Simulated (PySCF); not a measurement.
# CClF (SMILES F[C]Cl): FCI/STO-6G

Aim: the vertical triplet–singlet gap of CClF at FCI/STO-6G, from 2 runs. Input form: a Python script.

The calculation is run with PySCF 2.14.0.

18 further runs of the same task are left out: 6 that didn't finish, 12 set aside as unsound or not needed.

## 1. The structure to begin with

CClF: 3 atoms, total charge 0, spin state triplet. SMILES: `F[C]Cl`. The shape is that of a GFN2-xTB optimisation.

Bond lengths: F1–C2 1.332 Å, C2–Cl3 1.644 Å. Angles: F1–C2–Cl3 123.8°.

## 2. The energy at FCI/STO-6G

input.py reads:

```python
# F[C]Cl
from pyscf import gto, mcscf

mol = gto.Mole()
mol.atom = 'F -0.998630 0.639490 -0.473520; C -0.216580 -0.392190 -0.160770; Cl 1.215200 -0.247300 0.634290'
mol.spin = 2
mol.basis = 'sto-6g'
mol.max_memory = 1860
mol.verbose = 4
mol.build()

mf = mol.ROHF()
mf.conv_tol = 1e-10
mf.kernel()
if not mf.converged:
    mf = mf.newton().run(mf.mo_coeff, mf.mo_occ)

cas = mcscf.CASCI(mf, mf.mo_coeff.shape[-1] - 7, (mol.nelec[0] - 7, mol.nelec[1] - 7))  # full CI above the frozen core
cas.fix_spin_(ss=2.0)
cas.kernel()
e_tot = cas.e_tot
print('Final energy', e_tot)
```

Run with:

```bash
$ OMP_NUM_THREADS=1 python input.py
```

What it wrote:

```text
PySCF version 2.14.0

[INPUT] num. atoms = 3
[INPUT] num. electrons = 32
[INPUT] charge = 0
[INPUT] spin (= nelec alpha-beta = 2S) = 2
[INPUT] symmetry False subgroup None
[INPUT] Mole.unit = angstrom
[INPUT] Symbol           X                Y                Z      unit          X                Y                Z       unit  Magmom
[INPUT]  1 F     -0.998630000000   0.639490000000  -0.473520000000 AA   -1.887137199774   1.208460959398  -0.894823114504 Bohr   0.0
[INPUT]  2 C     -0.216580000000  -0.392190000000  -0.160770000000 AA   -0.409276884058  -0.741131688793  -0.303811269046 Bohr   0.0
[INPUT]  3 Cl     1.215200000000  -0.247300000000   0.634290000000 AA    2.296395186571  -0.467329270605   1.198634383550 Bohr   0.0

nuclear repulsion = 85.0755005712929
number of shells = 11
number of NR pGTOs = 114
number of NR cGTOs = 19
basis = sto-6g
ecp = {}

[... 41 lines left out ...]
converged SCF energy = -594.602310425296
[... 1 line left out ...]
******** <class 'pyscf.mcscf.casci.CASCI'> ********
CAS (10e+8e, 12o), ncore = 7, nvir = 0
natorb = False
canonicalization = True
sorting_mo_energy = False
******** <class 'pyscf.fci.addons.SpinPenaltyFCISolver'> ********
max. cycles = 200
conv_tol = 1e-08
davidson only = True
linear dependence = 1e-12
level shift = 0.001
max iter space = 12
nroots = 1
pspace_size = 400
spin = None
Density matrix diagonal elements [1.99624846 1.99516659 1.97774595 1.97823956 1.98880597 1.97939763
 1.99619016 1.99324654 1.01104132 1.01337791 0.03656871 0.03397119]
CASCI converged
CASCI E = -594.675902861070  E(CI) = -73.4563970954465  S^2 = 2.0000000
Final energy -594.6759028610703
```

Run time: 1.8 s. Hardware: 1 thread of Arm Neoverse V1, shared host; peak memory 0.12 GiB.

## 3. The singlet at the same level

calc.py reads:

```python
from pyscf import gto, mcscf
from pyscf import fci

mol = gto.Mole()
mol.atom = '''
F     -1.887137     1.208461    -0.894823
C     -0.409277    -0.741132    -0.303811
Cl     2.296395    -0.467329     1.198634
'''
mol.basis = 'sto-6g'
mol.charge = 0
mol.unit = 'bohr'
mol.verbose = 3
mol.max_memory = 1860
mol.build()

hf = mol.RHF()
hf.conv_tol = 1e-10
hf.kernel()
if not hf.converged:
    hf = hf.newton().run(hf.mo_coeff, hf.mo_occ)

cas = mcscf.CASCI(hf, hf.mo_coeff.shape[-1] - 7, (mol.nelec[0] - 7, mol.nelec[1] - 7))  # full CI above the frozen core
cas.fcisolver = fci.direct_spin0.FCI(mol)  # even spin states alone
cas.kernel()
print('<S^2> = %.4f' % cas.fcisolver.spin_square(cas.ci, cas.ncas, cas.nelecas)[0])
e_final = cas.e_tot
print('Final energy', e_final)
```

Run with:

```bash
$ OMP_NUM_THREADS=1 python calc.py
```

What it wrote:

```text
converged SCF energy = -594.582930648894
CASCI E = -594.689056291015  E(CI) = -73.4694251867184  S^2 = 0.0000000
<S^2> = 0.0000
Final energy -594.689056291015
```

Wall time 1.8 s (1 thread of Arm Neoverse V1, shared host); peak memory 0.13 GiB.

## 4. What came out

At FCI/STO-6G, 7 core orbitals frozen:

| quantity | value |
| --- | --- |
| triplet: total energy | -594.67590 Eh |
| triplet: dipole moment (Hartree–Fock density) | 0.90 D |
| triplet: correlation energy (7 core orbitals frozen) | -73.6 mEh |
| singlet: total energy | -594.68906 Eh |
| singlet: dipole moment (Hartree–Fock density) | 1.14 D |
| singlet: HOMO energy (Hartree–Fock orbitals) | -8.30 eV |
| singlet: LUMO energy (Hartree–Fock orbitals) | 5.23 eV |
| singlet: HOMO–LUMO gap (Hartree–Fock orbitals) | 13.53 eV |
| singlet: correlation energy (7 core orbitals frozen) | -106.1 mEh |
| vertical energy of the singlet above the triplet | -0.358 eV |

At this shape the singlet lies 0.36 eV (34.5 kJ/mol) below the triplet. In a minimal basis such a difference can be off by several eV, whatever the method. Mulliken charges (triplet) of the mean-field density run from -0.11 on F1 to +0.18 on C2; they depend strongly on the basis.
